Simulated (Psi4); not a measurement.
# HF/aug-cc-pVDZ run of BNH3Cl (SMILES NBCl)

Aim: the vertical singlet–triplet gap of BNH3Cl at HF/aug-cc-pVDZ, from 2 runs. 

Program for the calculation: Psi4 1.11.

1 further run of the same task is left out (set aside as unsound or not needed). Runs told in other sessions of the task aren't counted.

## 1. Starting point

The species is BNH3Cl (6 atoms), meant as a singlet with charge 0. As SMILES, `NBCl`. The coordinates come from a PBE0-D4/def2-TZVP relaxation.

Bond lengths: N1–B2 1.383 Å, B2–Cl3 1.768 Å, N1–H4 1.005 Å, N1–H5 1.006 Å, B2–H6 1.191 Å. Angles: N1–B2–Cl3 119.7°, N1–B2–H6 121.5°, Cl3–B2–H6 118.8°, B2–N1–H4 122.2°, B2–N1–H5 123.2°, H4–N1–H5 114.7°.

## 2. A single-point energy at HF/aug-cc-pVDZ

File job.in:

```
memory 2200 mb

molecule {
  N     -0.395600    -0.007800    -0.658000
  B      0.369600    -0.158900     0.483700
  Cl     0.529900     1.189300     1.616000
  H     -0.511800    -0.749300    -1.326600
  H     -0.878600     0.844500    -0.888200
  H      0.928800    -1.181900     0.727100
  symmetry c1
  no_reorient
  no_com
}

set basis aug-cc-pVDZ
set puream true
set e_convergence 1e-09
set d_convergence 1e-08
set scf_type pk

e = energy("scf")
print_variables()
```

Command:

```sh
$ psi4 -i job.in -o job.out -n 1
```

job.out:

```text
[...]
  Running in c1 symmetry.
[...]
  Nuclear repulsion =   85.398153537645058
[...]
  Multiplicity = 1
[...]
  Nalpha       = 16
  Nbeta        = 16
[...]
    Number of basis functions: 100
[...]
   @RHF iter   1:  -540.38873836850667   -5.84738e-01   4.57347e-03 ADIIS/DIIS
[...]
   @RHF iter  11:  -540.48943091364549   -9.43601e-12   7.05143e-09 DIIS
[...]
    Orbital Energies [Eh]
    ---------------------
    Doubly Occupied:
       1A   -104.816400     2A    -15.578863     3A    -10.544901
       4A     -8.012154     5A     -8.009895     6A     -8.009627
       7A     -7.656211     8A     -1.189275     9A     -1.090687
      10A     -0.730935    11A     -0.704366    12A     -0.594584
      13A     -0.515737    14A     -0.495222    15A     -0.441441
      16A     -0.430529
[...]
  @RHF Final Energy:  -540.48943091364549
   => Energetics <=
    Nuclear Repulsion Energy =             85.3981535376450580
    One-Electron Energy =                -914.1335150229483588
    Two-Electron Energy =                 288.2459305716578228
    Total Energy =                       -540.4894309136454922
[...]
 Multipole Moments:
 ------------------------------------------------------------------------------------
     Multipole            Electronic (a.u.)      Nuclear  (a.u.)        Total (a.u.)
 ------------------------------------------------------------------------------------
 L = 1.  Multiply by 2.5417464519 to convert [e a0] to [Debye]
 Dipole X            :        -14.8254005           14.4101066           -0.4152939
 Dipole Y            :        -34.9149711           34.5485399           -0.3664312
 Dipole Z            :        -45.8792244           44.9694347           -0.9097898
 Magnitude           :                                                    1.0651095
[...]
```

Wall time 7.2 s (1 thread of Intel Xeon Platinum 8259CL at 2.50GHz (Skylake/Cascade Lake), shared host); peak memory 0.46 GiB.

## 3. The triplet: energy and gradient at UHF/aug-cc-pVDZ

File bclh3n.inp:

```
memory 2200 MB

molecule {
  0 3
  N     -0.395600    -0.007800    -0.658000
  B      0.369600    -0.158900     0.483700
  Cl     0.529900     1.189300     1.616000
  H     -0.511800    -0.749300    -1.326600
  H     -0.878600     0.844500    -0.888200
  H      0.928800    -1.181900     0.727100
  units angstrom
  symmetry c1
}

set {
  basis aug-cc-pVDZ
  reference uhf
  puream true
  e_convergence 1e-09
  d_convergence 1e-08
  scf_type pk
  maxiter 100
}

e, wfn = gradient('hf', return_wfn=True)
print_variables()
```

Command:

```sh
$ psi4 bclh3n.inp bclh3n.out -n 1
```

bclh3n.out:

```text
[...]
  Running in c1 symmetry.
[...]
  Nuclear repulsion =   85.398153537645072
[...]
  Multiplicity = 3
[...]
  Nalpha       = 17
  Nbeta        = 15
[...]
    Number of basis functions: 100
[...]
   @UHF iter   1:  -540.05650284723924   -2.52503e-01   5.51459e-03 DIIS/ADIIS
[...]
   @UHF iter  20:  -540.22088931017436   -9.20863e-12   9.80257e-09 DIIS
[...]
   @S^2 Observed:                2.016239967E+00
[...]
    Orbital Energies [Eh]
    ---------------------
    Alpha Occupied:
       1A   -104.973801     2A    -15.526437     3A    -10.696908
       4A     -8.181877     5A     -8.158133     6A     -8.157461
       7A     -7.579329     8A     -1.245561     9A     -1.140987
      10A     -0.741497    11A     -0.682399    12A     -0.650882
      13A     -0.598142    14A     -0.594072    15A     -0.501699
      16A     -0.448890    17A     -0.151722
    Alpha Virtual:
      18A      0.034297    19A      0.049305    20A      0.051141
      21A      0.067297    22A      0.075388    23A      0.096869
      24A      0.109308    25A      0.139927    26A      0.146514
[...]
  @UHF Final Energy:  -540.22088931017436
   => Energetics <=
    Nuclear Repulsion Energy =             85.3981535376450722
    One-Electron Energy =                -912.4243647207399590
    Two-Electron Energy =                 286.8053218729205014
    Total Energy =                       -540.2208893101744707
  UHF NO Occupations:
  HONO-2 :   15  A 1.9962634
  HONO-1 :   16  A 1.0000000
  HONO-0 :   17  A 1.0000000
  LUNO+0 :   18  A 0.0037366
  LUNO+1 :   19  A 0.0019715
[...]
 Multipole Moments:
 ------------------------------------------------------------------------------------
     Multipole            Electronic (a.u.)      Nuclear  (a.u.)        Total (a.u.)
 ------------------------------------------------------------------------------------
 L = 1.  Multiply by 2.5417464519 to convert [e a0] to [Debye]
 Dipole X            :          1.2815095           -1.5168329           -0.2353234
 Dipole Y            :          3.5604471           -2.5325794            1.0278677
 Dipole Z            :          4.3801251           -4.0964306            0.2836945
 Magnitude           :                                                    1.0919577
[...]
  -Total Gradient:
     Atom            X                  Y                   Z
    ------   -----------------  -----------------  -----------------
       1        0.047135920728    -0.025660835818     0.059766541059
       2       -0.026872614784     0.059602320286    -0.005022551558
       3       -0.007224220318    -0.031796727069    -0.032256048303
       4       -0.001526811293    -0.009590139613    -0.008678460758
       5       -0.003123227346     0.012959632488     0.003325617534
       6       -0.008389046984    -0.005514250283    -0.017135097978
[...]
```

Run time: 21 s. Hardware: 1 thread of Intel Xeon Platinum 8259CL at 2.50GHz (Skylake/Cascade Lake), shared host; peak memory 0.46 GiB.

## 4. Results

At HF/aug-cc-pVDZ:

```
                                        quantity          value
                           singlet: total energy  -540.48943 Eh
                          singlet: dipole moment         2.71 D
                            singlet: HOMO energy      -11.72 eV
                            singlet: LUMO energy        0.90 eV
                          singlet: HOMO–LUMO gap       12.61 eV
                           triplet: total energy  -540.22089 Eh
                          triplet: dipole moment         2.78 D
     triplet: HOMO energy (highest over α and β)       -4.13 eV
      triplet: LUMO energy (lowest over α and β)       -3.00 eV
                                   triplet: ⟨S²⟩          2.016
               triplet: largest force on an atom     4.131 eV/Å
vertical energy of the triplet above the singlet       7.307 eV
```

In words: At this shape the triplet lies 7.31 eV (169 kcal/mol) above the singlet. With no_com the log's rotational constants are taken about the origin, not the centre of mass, so they aren't the molecule's.
